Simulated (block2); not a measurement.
# DMRG/STO-6G run of S2F2 (Difluorodisulfane)

What is the vertical ionisation energy of S2F2 (Difluorodisulfane) at DMRG/STO-6G? 

Program for the calculation: block2 0.5.4.

3 further runs of the same task are left out: 2 that didn't finish, 1 set aside as unsound or not needed.

## (1) The system as given

S2F2: 4 atoms, total charge 0, spin state singlet. SMILES: `FSSF`. The coordinates come from a GFN2-xTB relaxation.

Bond lengths: F1–S2 1.695 Å, S2–S3 1.921 Å, S3–F4 1.694 Å. Angles: F1–S2–S3 106.1°, S2–S3–F4 105.9°.

## (2) A single-point energy at DMRG/STO-6G

Contents of make_fcidump.py:

```python
from pyscf import ao2mo, cc, dft, gto, mcscf, mp, scf
from pyscf.tools import fcidump

mol = gto.M(atom="""
F     -1.807340    -0.221690    -0.627860
S     -0.459150     0.805490    -0.623660
S      1.055580    -0.303530    -0.217800
F      1.210900    -0.280260     1.469320
""", basis="sto-6g", verbose=3)
print("basis functions = %d" % (mol.nao))
mf = scf.RHF(mol)
mf.conv_tol = 1e-10
mf.max_cycle = 200
mf.kernel()
if not mf.converged:
    mf = mf.newton().run(mf.mo_coeff, mf.mo_occ)
print(f"SCF energy = {mf.e_tot:.10f}")
# single-reference ladder for comparison
ref = mf
pt = mp.MP2(ref, frozen=12).run()
mycc = cc.CCSD(ref, frozen=12)
mycc.max_cycle = 150
mycc.kernel()
print("E(MP2) = %.10f" % (pt.e_tot))
if mycc.converged:
    print(f"E(CCSD) = {mycc.e_tot:.10f}")
    print(f"CCSD(T) total energy = {mycc.e_tot + mycc.ccsd_t():.10f}")
    print(f"T1 diagnostic = {mycc.get_t1_diagnostic():.4f}")
# a few density functionals on the same geometry and basis
ks = dft.RKS(mol, xc="camb3lyp").set(conv_tol=1e-9, verbose=3).run()
if ks.converged:
    print(f"E(CAM-B3LYP) = {ks.e_tot:.8f}")
ks = dft.RKS(mol, xc="m06l").set(conv_tol=1e-9, verbose=3).run()
if ks.converged:
    print("E(M06-L) = %.8f" % (ks.e_tot))
ks = dft.RKS(mol, xc="hse06").set(conv_tol=1e-9, verbose=3).run()
if ks.converged:
    print("E(HSE06) = %.8f" % (ks.e_tot))
ks = dft.RKS(mol, xc="r2scan").set(conv_tol=1e-9, verbose=3).run()
if ks.converged:
    print("E(r2SCAN) = %.8f" % (ks.e_tot))
# CCSD natural orbitals
occ_no, mo = mcscf.addons.make_natural_orbitals(cc.CCSD(mf, frozen=12).run())
mf.mo_coeff = mo
# write the integrals of the correlated orbitals
cas = mcscf.CASCI(mf, 16, 26)
h1, ecore = cas.get_h1eff()
fcidump.from_integrals("FCIDUMP", h1, cas.get_h2eff(), 16, 26, nuc=ecore, ms=0)
# exact diagonalisation in the same space
ci = mcscf.CASCI(mf, 16, (13, 13))
ci.fix_spin_(ss=0)
ci.fcisolver.conv_tol = 1e-10
ci.fcisolver.max_cycle = 200
ci.kernel()
print("FCI energy = %.10f" % (ci.e_tot))
```

Contents of input.conf:

```
sym c1
orbitals FCIDUMP
nelec 26
spin 0
irrep 1
schedule
0 75 1E-09 1E-04
4 100 1E-09 1E-05
8 100 1E-10 0.0
end
maxiter 14
sweep_tol 1E-07
fiedler
mem 1g
num_thrds 1
prefix ./tmp
outputlevel 1
onepdm
```

Started as:

```sh
$ python make_fcidump.py && block2main input.conf
```

What it wrote:

```text
$ python make_fcidump.py
basis functions = 28
converged SCF energy = -990.172915505123
SCF energy = -990.1729155051
E(RMP2) = -990.25688976347  E_corr = -0.0839742583470752
E(SCS-RMP2) = -990.268352536538  E_corr = -0.0954370314150092
E(CCSD) = -990.2918539670651  E_corr = -0.1189384619420441
E(MP2) = -990.2568897635
E(CCSD) = -990.2918539671
CCSD(T) correction = -0.00212533840108178
CCSD(T) total energy = -990.2939793055
T1 diagnostic = 0.0114
converged SCF energy = -992.053524652602
E(CAM-B3LYP) = -992.05352465
converged SCF energy = -992.31212056325
E(M06-L) = -992.31212056
converged SCF energy = -991.769729188671
E(HSE06) = -991.76972919
converged SCF energy = -992.091839474823
E(r2SCAN) = -992.09183947
E(CCSD) = -990.2918539670651  E_corr = -0.1189384619420441
CASCI E = -990.295031111487  E(CI) = -125.190156895165  S^2 = 0.0000000
FCI energy = -990.2950311115

$ block2main input.conf

********************************** INPUT START **********************************
sym                                                             c1
orbitals                                                   FCIDUMP
nelec                                                           26
spin                                                             0
irrep                                                            1
maxiter                                                         14
sweep_tol                                                    1E-07
fiedler
mem                                                             1g
num_thrds                                                        1
prefix                                                       ./tmp
outputlevel                                                      1
onepdm
schedule                  Sweep   0-   3 : Mmps =    75 Noise =    0.0001 DavTol =     1e-09
                          Sweep   4-   7 : Mmps =   100 Noise =     1e-05 DavTol =     1e-09
                          Sweep   8-  13 : Mmps =   100 Noise =         0 DavTol =     1e-10
********************************** INPUT END   **********************************

SPIN ADAPTED - REAL DOMAIN - DOUBLE PREC
qc mpo type =  QCTypes.Conventional
 UseMainStack = 0 MinDiskUsage = 1 MinMemUsage = 0 IBuf = 0 OBuf = 0
 FPCompression: prec = 1.00e-16 chunk = 1024
 IMain = 0 B / 66.8 MB DMain = 0 B / 343 MB ISeco = 0 B / 28.6 MB DSeco = 0 B / 515 MB
 OpenMP = 1 TBB = 0 BLIS = 0 MKL = NONE  SeqType = Tasked AlignType = None MKLIntLen = 4
 THREADING = 2 layers : Global | Operator BatchedGEMM
 NUMBER : Global = 1 Operator = 1 Quanta = 0 MKL = 1
 COMPLEX = 1 SINGLE-PREC = 1 KSYMM = 0
using fiedler reorder =  [15 10  9  7  8  6  4  5 14 13 12 11  0  1  2  3]
read integral finished 0.020147489000009955
integral sym error =            0
MinMPOMemUsage =  False
MPS =  CCRRRRRRRRRRRRRR 0 2 < N=26 S=0 PG=0 >
GS INIT MPS BOND DIMS =       1     3    10    35    81    77    80    81    81    78    75    74    77    35    10     3     1
pre-mpo memory usage =  156 MB
build mpo start ...
build mpo finished ... Tread = 0.000 Twrite = 0.000 T = 0.026
simpl mpo start ...
simpl mpo finished ... Tread = 0.000 Twrite = 0.000 T = 0.091
GS MPO BOND DIMS =      21    28    39    54    73    96   123   154   123    96    73    54    39    28    21     1
build 1pdm mpo 0.17693010800030606
build identity mpo 0.17873111100016104
memory usage =  185 MB
para mpo finished 0.17964282299999468
env init finished 0.445372844999838

Sweep =    0 | Direction =  forward | Bond dimension =   75 | Noise =  1.00e-04 | Dav threshold =  1.00e-09
Time elapsed =      3.402 | E =    -990.2865696644 | DW = 1.18021e-05

Sweep =    1 | Direction = backward | Bond dimension =   75 | Noise =  1.00e-04 | Dav threshold =  1.00e-09
Time elapsed =      5.029 | E =    -990.2939827501 | DE = -7.41e-03 | DW = 3.45976e-06

Sweep =    2 | Direction =  forward | Bond dimension =   75 | Noise =  1.00e-04 | Dav threshold =  1.00e-09
Time elapsed =      6.723 | E =    -990.2949629694 | DE = -9.80e-04 | DW = 7.33068e-06

Sweep =    3 | Direction = backward | Bond dimension =   75 | Noise =  1.00e-04 | Dav threshold =  1.00e-09
Time elapsed =      8.076 | E =    -990.2949663373 | DE = -3.37e-06 | DW = 6.08054e-06

Sweep =    4 | Direction =  forward | Bond dimension =  100 | Noise =  1.00e-05 | Dav threshold =  1.00e-09
Time elapsed =      9.965 | E =    -990.2950057008 | DE = -3.94e-05 | DW = 1.53855e-06

Sweep =    5 | Direction = backward | Bond dimension =  100 | Noise =  1.00e-05 | Dav threshold =  1.00e-09
Time elapsed =     12.111 | E =    -990.2950075766 | DE = -1.88e-06 | DW = 1.44781e-06

Sweep =    6 | Direction =  forward | Bond dimension =  100 | Noise =  1.00e-05 | Dav threshold =  1.00e-09
Time elapsed =     14.240 | E =    -990.2950141497 | DE = -6.57e-06 | DW = 1.71368e-06

Sweep =    7 | Direction = backward | Bond dimension =  100 | Noise =  1.00e-05 | Dav threshold =  1.00e-09
Time elapsed =     16.369 | E =    -990.2950141529 | DE = -3.25e-09 | DW = 1.52204e-06

Sweep =    8 | Direction =  forward | Bond dimension =  100 | Noise =  0.00e+00 | Dav threshold =  1.00e-10
Time elapsed =     18.655 | E =    -990.2950150498 | DE = -8.97e-07 | DW = 1.35734e-06

Sweep =    9 | Direction = backward | Bond dimension =  100 | Noise =  0.00e+00 | Dav threshold =  1.00e-10
Time elapsed =     21.087 | E =    -990.2950150906 | DE = -4.08e-08 | DW = 1.35966e-06

Final canonical form =  CRRRRRRRRRRRRRRR 0
DMRG Energy = -990.295015090610264
npdm string = ['(C+D)0']

Build NPDM MPO | Nsites =    16 | Nmaxops =  2 | SymbolFree = T | Cutoff = 0.00e+00
 Site =     0 /    16 .. L =        4 R =        1 M =            0 Tmid = 0.000 T = 0.000
 Site =     1 /    16 .. L =        4 R =       31 M =           31 Tmid = 0.000 T = 0.000
 Site =     2 /    16 .. L =        4 R =       29 M =           29 Tmid = 0.000 T = 0.000
 Site =     3 /    16 .. L =        4 R =       27 M =           27 Tmid = 0.000 T = 0.000
 Site =     4 /    16 .. L =        4 R =       25 M =           25 Tmid = 0.000 T = 0.000
 Site =     5 /    16 .. L =        4 R =       23 M =           23 Tmid = 0.000 T = 0.000
 Site =     6 /    16 .. L =        4 R =       21 M =           21 Tmid = 0.000 T = 0.000
 Site =     7 /    16 .. L =        4 R =       19 M =           19 Tmid = 0.000 T = 0.000
 Site =     8 /    16 .. L =        4 R =       17 M =           17 Tmid = 0.000 T = 0.000
 Site =     9 /    16 .. L =        4 R =       15 M =           15 Tmid = 0.000 T = 0.000
 Site =    10 /    16 .. L =        4 R =       13 M =           13 Tmid = 0.000 T = 0.000
 Site =    11 /    16 .. L =        4 R =       11 M =           11 Tmid = 0.000 T = 0.000
 Site =    12 /    16 .. L =        4 R =        9 M =            9 Tmid = 0.000 T = 0.000
 Site =    13 /    16 .. L =        4 R =        7 M =            7 Tmid = 0.000 T = 0.000
 Site =    14 /    16 .. L =        4 R =        5 M =            5 Tmid = 0.000 T = 0.000
 Site =    15 /    16 .. L =        1 R =        4 M =            4 Tmid = 0.000 T = 0.000
Ttotal =      0.000

Expectation | Direction =  forward | BRA bond dimension =  100 | KET bond dimension =  100
Time elapsed =      0.091
NPDM Sorting | Nsites =    16 | Nmaxops =  2 | DotSite = 2 | SymbolFree = T | Compressed = T | LowMem = F | Mem = 2.00 KB
Ttotal =      0.000

DMRG OCC =   1.999 1.999 1.999 1.999 1.998 1.997 1.997 1.994 1.991 1.990 1.968 1.923 1.922 0.090 0.089 0.043
```

Run time: 79 s. Hardware: 1 thread of Arm Neoverse V1, shared host; peak memory 0.23 GiB.

## (3) The doublet cation: the energy at DMRG/STO-6G

Contents of make_fcidump.py:

```python
from pyscf import ao2mo, cc, dft, gto, mcscf, mp, scf
from pyscf.tools import fcidump

mol = gto.M(atom="""
F     -3.41537761    -0.41893338    -1.18648344
S     -0.86766775     1.52215550    -1.17854659
S      1.99475710    -0.57358857    -0.41158235
F      2.28826936    -0.52961464     2.77661239
""", basis="sto-6g", unit="bohr", charge=1, spin=1, verbose=3, max_memory=2000)
print("nao = %d" % (mol.nao))
mf = scf.ROHF(mol)
mf.conv_tol = 1e-10
mf.max_cycle = 200
mf.kernel()
if not mf.converged:
    mf = mf.newton().run(mf.mo_coeff, mf.mo_occ)
print("reference energy = %.10f" % (mf.e_tot))
ref = scf.UHF(mol).run(mf.make_rdm1(), conv_tol=1e-10)
pt = mp.MP2(ref, frozen=12).run()
mycc = cc.CCSD(ref, frozen=12)
mycc.max_cycle = 150
mycc.kernel()
print(f"E(MP2) = {pt.e_tot:.10f}")
if mycc.converged:
    print(f"CCSD total energy = {mycc.e_tot:.10f}")
    print("E(CCSD(T)) = %.10f" % (mycc.e_tot + mycc.ccsd_t()))
ks = dft.UKS(mol, xc="camb3lyp").set(conv_tol=1e-9, verbose=3).run(mf.make_rdm1())
if ks.converged:
    print(f"E(CAM-B3LYP) = {ks.e_tot:.8f}")
ks = dft.UKS(mol, xc="m06l").set(conv_tol=1e-9, verbose=3).run(mf.make_rdm1())
if ks.converged:
    print("E(M06-L) = %.8f" % (ks.e_tot))
ks = dft.UKS(mol, xc="hse06").set(conv_tol=1e-9, verbose=3).run(mf.make_rdm1())
if ks.converged:
    print("E(HSE06) = %.8f" % (ks.e_tot))
ks = dft.UKS(mol, xc="r2scan").set(conv_tol=1e-9, verbose=3).run(mf.make_rdm1())
if ks.converged:
    print(f"E(r2SCAN) = {ks.e_tot:.8f}")
occ_no, mo = mcscf.addons.make_natural_orbitals(cc.CCSD(mf.to_uhf(), frozen=12).run())
mf.mo_coeff = mo
cas = mcscf.CASCI(mf, 16, 25)
h1, ecore = cas.get_h1eff()
fcidump.from_integrals("FCIDUMP", h1, cas.get_h2eff(), 16, 25, nuc=ecore, ms=1)
ci = mcscf.CASCI(mf, 16, (13, 12))
ci.fix_spin_(ss=0.75)
ci.fcisolver.conv_tol = 1e-10
ci.fcisolver.max_cycle = 200
ci.kernel()
print(f"exact diagonalisation = {ci.e_tot:.10f}")
```

Contents of input.conf:

```
sym c1
orbitals FCIDUMP
nelec 25
spin 1
irrep 1
occ 2 2 2 2 2 2 2 2 2 2 2 2 1 0 0 0
cbias 0.2
schedule
0 50 1E-07 1E-03
4 100 1E-07 1E-04
8 200 1E-07 1E-04
11 400 1E-07 1E-05
14 400 1E-08 0.0
end
maxiter 20
sweep_tol 1E-06
fiedler
mem 1g
num_thrds 1
prefix ./tmp
outputlevel 1
onepdm
```

Started as:

```sh
$ python make_fcidump.py && block2main input.conf
```

What it wrote:

```text
$ python make_fcidump.py
nao = 28
converged SCF energy = -989.88690251609
reference energy = -989.8869025161
converged SCF energy = -989.894082435771  <S^2> = 0.87705289  2S+1 = 2.1232549
E(UMP2) = -990.000034608103  E_corr = -0.105952172331466
E(SCS-UMP2) = -990.006940565033  E_corr = -0.112858129261508
E(UCCSD) = -990.0537711752784  E_corr = -0.1596887395071436
E(MP2) = -990.0000346081
CCSD total energy = -990.0537711753
UCCSD(T) correction = -0.00611003912419451
E(CCSD(T)) = -990.0598812144
converged SCF energy = -991.781962311861  <S^2> = 0.77445558  2S+1 = 2.0243079
E(CAM-B3LYP) = -991.78196231

WARN: HOMO -0.414651597297076 >= LUMO -0.413858141345725

SCF not converged.
SCF energy = -992.059827146884 after 50 cycles  <S^2> = 0.75357678  2S+1 = 2.0035736
converged SCF energy = -991.504929788572  <S^2> = 0.76871601  2S+1 = 2.0186292
E(HSE06) = -991.50492979

WARN: HOMO -0.404551534313283 >= LUMO -0.404122300391349

SCF not converged.
SCF energy = -991.840680129849 after 50 cycles  <S^2> = 0.75720948  2S+1 = 2.0071965
E(UCCSD) = -990.0534590191687  E_corr = -0.1665565030786775
CASCI E = -990.064764267339  E(CI) = -124.956167929395  S^2 = 0.7500000
exact diagonalisation = -990.0647642673

$ block2main input.conf

********************************** INPUT START **********************************
sym                                                             c1
orbitals                                                   FCIDUMP
nelec                                                           25
spin                                                             1
irrep                                                            1
occ                                2 2 2 2 2 2 2 2 2 2 2 2 1 0 0 0
cbias                                                          0.2
maxiter                                                         20
sweep_tol                                                    1E-06
fiedler
mem                                                             1g
num_thrds                                                        1
prefix                                                       ./tmp
outputlevel                                                      1
onepdm
schedule                  Sweep   0-   3 : Mmps =    50 Noise =     0.001 DavTol =     1e-07
                          Sweep   4-   7 : Mmps =   100 Noise =    0.0001 DavTol =     1e-07
                          Sweep   8-  10 : Mmps =   200 Noise =    0.0001 DavTol =     1e-07
                          Sweep  11-  13 : Mmps =   400 Noise =     1e-05 DavTol =     1e-07
                          Sweep  14-  19 : Mmps =   400 Noise =         0 DavTol =     1e-08
********************************** INPUT END   **********************************

SPIN ADAPTED - REAL DOMAIN - DOUBLE PREC
qc mpo type =  QCTypes.Conventional
 UseMainStack = 0 MinDiskUsage = 1 MinMemUsage = 0 IBuf = 0 OBuf = 0
 FPCompression: prec = 1.00e-16 chunk = 1024
 IMain = 0 B / 66.8 MB DMain = 0 B / 343 MB ISeco = 0 B / 28.6 MB DSeco = 0 B / 515 MB
 OpenMP = 1 TBB = 0 BLIS = 0 MKL = NONE  SeqType = Tasked AlignType = None MKLIntLen = 4
 THREADING = 2 layers : Global | Operator BatchedGEMM
 NUMBER : Global = 1 Operator = 1 Quanta = 0 MKL = 1
 COMPLEX = 1 SINGLE-PREC = 1 KSYMM = 0
using fiedler reorder =  [15  8  5  4  2  3 10 13 14 11 12  9  0  1  6  7]
read integral finished 0.020391946000017924
integral sym error =            0
MinMPOMemUsage =  False
MPS =  CCRRRRRRRRRRRRRR 0 2 < N=25 S=1/2 PG=0 >
GS INIT MPS BOND DIMS =       1     3    10    35    59    56    58    59    58    60    59    54    59    56    15     4     1
pre-mpo memory usage =  156 MB
build mpo start ...
build mpo finished ... Tread = 0.000 Twrite = 0.000 T = 0.026
simpl mpo start ...
simpl mpo finished ... Tread = 0.000 Twrite = 0.000 T = 0.089
GS MPO BOND DIMS =      21    28    39    54    73    96   123   154   123    96    73    54    39    28    21     1
build 1pdm mpo 0.17300443800013454
build identity mpo 0.17469432600046275
memory usage =  185 MB
para mpo finished 0.1754536440002994
env init finished 0.4071573810006157

Sweep =    0 | Direction =  forward | Bond dimension =   50 | Noise =  1.00e-03 | Dav threshold =  1.00e-07
Time elapsed =      1.932 | E =    -989.9589889500 | DW = 9.50853e-05

Sweep =    1 | Direction = backward | Bond dimension =   50 | Noise =  1.00e-03 | Dav threshold =  1.00e-07
Time elapsed =      3.705 | E =    -990.0049575376 | DE = -4.60e-02 | DW = 2.17812e-04

Sweep =    2 | Direction =  forward | Bond dimension =   50 | Noise =  1.00e-03 | Dav threshold =  1.00e-07
Time elapsed =      6.554 | E =    -990.0423349916 | DE = -3.74e-02 | DW = 9.70926e-04

Sweep =    3 | Direction = backward | Bond dimension =   50 | Noise =  1.00e-03 | Dav threshold =  1.00e-07
Time elapsed =      8.129 | E =    -990.0574008058 | DE = -1.51e-02 | DW = 4.01460e-04

Sweep =    4 | Direction =  forward | Bond dimension =  100 | Noise =  1.00e-04 | Dav threshold =  1.00e-07
Time elapsed =     12.092 | E =    -990.0635475114 | DE = -6.15e-03 | DW = 1.18207e-04

Sweep =    5 | Direction = backward | Bond dimension =  100 | Noise =  1.00e-04 | Dav threshold =  1.00e-07
Time elapsed =     18.677 | E =    -990.0640410057 | DE = -4.93e-04 | DW = 2.75159e-04

Sweep =    6 | Direction =  forward | Bond dimension =  100 | Noise =  1.00e-04 | Dav threshold =  1.00e-07
Time elapsed =     24.699 | E =    -990.0641843958 | DE = -1.43e-04 | DW = 2.10183e-04

Sweep =    7 | Direction = backward | Bond dimension =  100 | Noise =  1.00e-04 | Dav threshold =  1.00e-07
Time elapsed =     31.024 | E =    -990.0642069367 | DE = -2.25e-05 | DW = 2.92162e-04

Sweep =    8 | Direction =  forward | Bond dimension =  200 | Noise =  1.00e-04 | Dav threshold =  1.00e-07
Time elapsed =     47.729 | E =    -990.0646000327 | DE = -3.93e-04 | DW = 1.86825e-05

Sweep =    9 | Direction = backward | Bond dimension =  200 | Noise =  1.00e-04 | Dav threshold =  1.00e-07
Time elapsed =     68.228 | E =    -990.0646795870 | DE = -7.96e-05 | DW = 3.87429e-05

Sweep =   10 | Direction =  forward | Bond dimension =  200 | Noise =  1.00e-04 | Dav threshold =  1.00e-07
Time elapsed =     89.667 | E =    -990.0647066284 | DE = -2.70e-05 | DW = 2.71610e-05

Sweep =   11 | Direction = backward | Bond dimension =  400 | Noise =  1.00e-05 | Dav threshold =  1.00e-07
Time elapsed =    147.604 | E =    -990.0647529928 | DE = -4.64e-05 | DW = 1.10507e-06

Sweep =   12 | Direction =  forward | Bond dimension =  400 | Noise =  1.00e-05 | Dav threshold =  1.00e-07
Time elapsed =    215.125 | E =    -990.0647602044 | DE = -7.21e-06 | DW = 9.98057e-07

Sweep =   13 | Direction = backward | Bond dimension =  400 | Noise =  1.00e-05 | Dav threshold =  1.00e-07
Time elapsed =    283.507 | E =    -990.0647611214 | DE = -9.17e-07 | DW = 1.43320e-06

Sweep =   14 | Direction =  forward | Bond dimension =  400 | Noise =  0.00e+00 | Dav threshold =  1.00e-08
Time elapsed =    468.140 | E =    -990.0647629756 | DE = -1.85e-06 | DW = 8.08302e-07

Sweep =   15 | Direction = backward | Bond dimension =  400 | Noise =  0.00e+00 | Dav threshold =  1.00e-08
Time elapsed =    537.197 | E =    -990.0647631388 | DE = -1.63e-07 | DW = 1.30272e-06

Final canonical form =  CRRRRRRRRRRRRRRR 0
DMRG Energy = -990.064763138846729
npdm string = ['(C+D)0']

Build NPDM MPO | Nsites =    16 | Nmaxops =  2 | SymbolFree = T | Cutoff = 0.00e+00
 Site =     0 /    16 .. L =        4 R =        1 M =            0 Tmid = 0.000 T = 0.000
 Site =     1 /    16 .. L =        4 R =       31 M =           31 Tmid = 0.000 T = 0.000
 Site =     2 /    16 .. L =        4 R =       29 M =           29 Tmid = 0.000 T = 0.000
 Site =     3 /    16 .. L =        4 R =       27 M =           27 Tmid = 0.000 T = 0.000
 Site =     4 /    16 .. L =        4 R =       25 M =           25 Tmid = 0.000 T = 0.000
 Site =     5 /    16 .. L =        4 R =       23 M =           23 Tmid = 0.000 T = 0.000
 Site =     6 /    16 .. L =        4 R =       21 M =           21 Tmid = 0.000 T = 0.000
 Site =     7 /    16 .. L =        4 R =       19 M =           19 Tmid = 0.000 T = 0.000
 Site =     8 /    16 .. L =        4 R =       17 M =           17 Tmid = 0.000 T = 0.000
 Site =     9 /    16 .. L =        4 R =       15 M =           15 Tmid = 0.000 T = 0.000
 Site =    10 /    16 .. L =        4 R =       13 M =           13 Tmid = 0.000 T = 0.000
 Site =    11 /    16 .. L =        4 R =       11 M =           11 Tmid = 0.000 T = 0.000
 Site =    12 /    16 .. L =        4 R =        9 M =            9 Tmid = 0.000 T = 0.000
 Site =    13 /    16 .. L =        4 R =        7 M =            7 Tmid = 0.000 T = 0.000
 Site =    14 /    16 .. L =        4 R =        5 M =            5 Tmid = 0.000 T = 0.000
 Site =    15 /    16 .. L =        1 R =        4 M =            4 Tmid = 0.000 T = 0.000
Ttotal =      0.000

Expectation | Direction =  forward | BRA bond dimension =  400 | KET bond dimension =  400
Time elapsed =      1.019
NPDM Sorting | Nsites =    16 | Nmaxops =  2 | DotSite = 2 | SymbolFree = T | Compressed = T | LowMem = F | Mem = 2.00 KB
Ttotal =      0.000

DMRG OCC =   1.999 1.999 1.996 1.995 1.995 1.990 1.974 1.971 1.952 1.941 1.919 1.893 1.079 0.118 0.115 0.064
```

It took 14 min on 1 thread of Arm Neoverse V1, shared host; peak memory 0.74 GiB.

## (4) Results

At DMRG/STO-6G, 12 core orbitals frozen:

| quantity | value |
| --- | --- |
| run 1, DMRG/STO-6G: total energy | -990.29502 Eh |
| run 1, DMRG/STO-6G: T1 diagnostic of the CCSD step | 0.011 |
| doublet cation: total energy | -990.06476 Eh |
| vertical ionisation energy (to the doublet cation) | 6.265 eV |

Removing an electron at fixed nuclei costs 6.27 eV (144 kcal/mol). In a minimal basis such a difference can be off by several eV, whatever the method.
